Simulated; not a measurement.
Voigt–Reuss–Hill shear modulus (GPa) of 32 elemental metals, computed with PBE (plane waves, PAW) and with r²SCAN (PAW). The set holds measured phases with no doubt noted on the run or the magnetic state but for the caveats below. 5 more of the class have both values but aren't in it, for one of these reasons: built or high-temperature cells, doubts on the run or the magnetic state, unlike cells, values of zero, layered or molecular crystals. Solids without a value at one level (not run, failed, or a magnetic order lost), or held back for tests, aren't counted.

Every twentieth of the way through the set, in order of the shift (worked out from unrounded values):

```tsv
solid	PBE	r²SCAN	shift (%)
double-hcp La	17.0	13.8	-18.9
hcp Tl	4.74	4.10	-13.5
body-centred tetragonal In	5.00	4.34	-13.1
hcp Y	26.5	24.7	-6.5
fcc Pb	10.9	10.3	-5.3
fcc Pt	53.6	52.0	-2.8
bcc Li	5.05	5.01	-0.7
hcp Re	176	181	+3.1
bcc K	1.18	1.23	+3.5
bcc Na	2.90	3.06	+5.5
hcp Be	162	173	+6.4
hcp Ru	197	210	+6.7
fcc Rh	154	164	+6.7
bcc Ba	5.76	6.15	+6.8
bcc Cs	0.62	0.67	+7.8
fcc Ir	221	239	+8.3
fcc Ca	8.54	9.46	+10.7
fcc Cu	52.4	59.2	+12.9
hcp Zr	34.4	40.9	+18.7
hcp Zn	41.8	52.7	+26
hcp Cd	13.6	24.7	+81
```

The shift from PBE to r²SCAN has a median of +6.2 %, and eight in ten lie between -12.7 % and +18.7 %; r²SCAN is the larger in 22 of 32. Each level is at its own cell, so the shift holds the change of volume too.

The program's runs of these crystals have no spin polarisation. Meta-GGA and hybrid levels favour moments, which can bear on fcc Pd, hcp Sc, fcc Pt, hcp Ti, hcp Y, fcc Rh.

Spin–orbit coupling is left out, also for the solids with elements from indium on (body-centred tetragonal In, fcc Pt, hcp Os, bcc Ba, double-hcp La, hcp Tl, fcc Ir, hcp Re, bcc Cs, fcc Pb and 1 more); its size isn't shown.

Each level is taken at its own relaxed cell. The program's density-functional and Hartree–Fock values are scalar-relativistic unless marked +SOC, with PAW data made under PBE.
